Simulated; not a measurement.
Results of r²SCAN+rVV10 (plane waves, PAW) for CsCl-type TlBr.

Settings: plane-wave cutoff 560 eV, 8×8×8 k mesh, Fermi–Dirac smearing 0.01 eV, scalar-relativistic PAW data made under PBE.

Pressure at four volumes; x = ln(V/30.735 Å³). One pressure is withheld.

```json
[
 {"V (Å³/atom)": "28.891", "x": "-0.0619", "P (GPa)": "?"},
 {"V (Å³/atom)": "29.506", "x": "-0.0408", "P (GPa)": "1.272"},
 {"V (Å³/atom)": "30.735", "x": "0.0000", "P (GPa)": "-0.002"},
 {"V (Å³/atom)": "32.579", "x": "0.0583", "P (GPa)": "-1.418"}
]
```

**Question.** Pass a parabola P(x) through the three rows shown, estimate the bulk modulus and its pressure derivative near zero pressure, and predict the withheld pressure.

**Answer.** Slopes between the rows: (-0.002 − (1.272))/(0.0000 − (-0.0408)) = -31.23 and (-1.418 − (-0.002))/(0.0583 − (0.0000)) = -24.29 GPa. Their difference over the span 0.0991 is c = 6.94/0.0991 = 70.0 GPa, so P(x) = 1.272 + (-31.23)(x − (-0.0408)) + 70.0 (x − (-0.0408))(x − (0.0000)). At the middle row B = −dP/dx = −[-31.23 + 70.0 × 0.0408] = 28.4 GPa, and B′ = dB/dP = 2c/B = 4.9. At x = -0.0619 the parabola gives 2.022 GPa; the run gives 2.033 GPa. The Birch–Murnaghan fit to the energies at all volumes has B0 = 28.2 GPa and B′ = 5.0.

Spin–orbit coupling is not included; it can shift volumes and moduli of such heavy elements.
